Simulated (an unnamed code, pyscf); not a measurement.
`[CH3][Al]` [singlet] + `[OH2]` → `[OH][Al]` [singlet] + `[CH4]`, a four-centre exchange on the singlet surface: Al–C, H–O broken, Al–O, C–H formed. Single points on ωB97X-D3(BJ)/def2-SVP structures (PySCF, gas phase). Wave-function energies: unnamed code, frozen core, RHF or UHF references. In kcal/mol, from the separated reactants.

Cost: rough CPU time of the saddle's run relative to CCSD(T)/cc-pV(D+d)Z, from one job on a shared machine, with the HF step and its search for lower states.

| level | barrier | reaction energy | cost |
|---|---|---|---|
| M06-2X/def2-TZVP | 0.68 | -48.76 | – |
| ωB97M-D3(BJ)/def2-TZVP | 1.92 | -48.41 | – |
| CCSD(T)/cc-pV(D+d)Z | 3.89 | -47.31 | 1 |
| CCSDT(Q)/cc-pV(D+d)Z | … | … | 99 |
| CCSD(T)/cc-pV(T+d)Z | 3.93 | -46.81 | 7 |
| CCSD(T)/cc-pV(Q+d)Z | … | -46.91 | – |

Task: Complete the blanks.

Result: 
- CCSDT(Q)/cc-pV(D+d)Z, barrier: 3.68
- CCSDT(Q)/cc-pV(D+d)Z, reaction energy: -47.36
- CCSD(T)/cc-pV(Q+d)Z, barrier: 4.23

In cc-pV(D+d)Z, going from CCSD(T) to CCSDT(Q) shifts the barrier by -0.21 and the reaction energy by -0.05 kcal/mol. With HF in the quadruple-zeta basis and the correlation energy extrapolated as X⁻³ from X = 3, 4, CCSD(T) gives 4.15 and -46.88; adding the double-zeta shift gives ΔE‡ = 3.94 and ΔE = -46.93 kcal/mol, without core correlation, relativity or geometry relaxation at these levels. On the reactant side the descent ends in an adduct with a Al–O contact, 9.95 kcal/mol under the separated species and 12.49 kcal/mol under the saddle at ωB97X-D3(BJ)/def2-TZVP. What is counted as formed (Al–O) is already present as a longer contact in the reactant adduct; forming that adduct is a step of its own. At ωB97X-D3(BJ)/def2-TZVP the barrier from the zero used here is 2.54 kcal/mol. This is the saddle that the search found; another between the same sides may lie lower.
